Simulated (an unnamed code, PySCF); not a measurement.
This unnamed-code input computes a r2SCAN/def2-TZVPD energy:

Unnamed-code input:
```yaml
crystal:
  periodic: [false, false, false]
  atoms:
    - {symbol: C, position_ang: [0.01969800, -0.00797679, 0.73352803]}
    - {symbol: Cl, position_ang: [-0.01247615, 1.72980929, -0.06722393]}
    - {symbol: Cl, position_ang: [1.49955960, -0.85425955, -0.13592839]}
    - {symbol: Cl, position_ang: [-1.49403568, -0.87273440, -0.05573993]}
basis:
  gaussian:
    orbitals: def2-TZVPD
hamiltonian:
  xc: {name: r2SCAN}
total_charge: -1
output: {forces: true}
```

Question: Write an input for the same energy in PySCF and say what it gives.

Answer: 
```python
from pyscf import gto, scf, dft

mol = gto.M(
    atom='''
    C     0.01969800   -0.00797679    0.73352803
    Cl   -0.01247615    1.72980929   -0.06722393
    Cl    1.49955960   -0.85425955   -0.13592839
    Cl   -1.49403568   -0.87273440   -0.05573993
    ''',
    basis='def2-tzvpd',
    charge=-1,
    spin=0,
    verbose=4,
)

mf = dft.RKS(mol, xc='r2scan').density_fit(auxbasis='def2-universal-jkfit')
mf.grids.level = 4
mf.conv_tol = 1e-9
mf.max_cycle = 100
mf.max_memory = 1500
mf.kernel()
if not mf.converged:
    mf = mf.newton()
    mf.kernel(mf.make_rdm1())
mf.analyze()
```
It gives -1418.65930 Eh, and the unnamed code -1418.65931 Eh, a difference of 0.01 mEh.

It need not be the lowest isomer of its formula. Whether it binds its extra electron was not tested at this geometry.
